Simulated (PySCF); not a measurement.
Lewis adducts of In(CH3)3. All species are isolated molecules in the gas phase. One relaxed conformer stands for each flexible species; it need not be the lowest. Strings in code marks are SMILES.

A: adduct with O(CH3)2 ([In(CH3)3(O(CH3)2)])
B: adduct with NH3 ([In(CH3)3(NH3)])
C: free base NCH (`C#N`)
D: free base pyridine (`n1ccccc1`)
E: free base S(CH3)2
F: free base CH3CN (`CC#N`)

Problem. Order them by HOMO–LUMO gap (lowest first) at the level PySCF 2.14.0 with ωB97X-D3(BJ)/def2-TZVP // B3LYP-D3(BJ)/def2-SVP.

Solution. B (10.33 eV), A (10.73 eV), D (11.07 eV), E (11.70 eV), F (14.59 eV), C (15.51 eV)
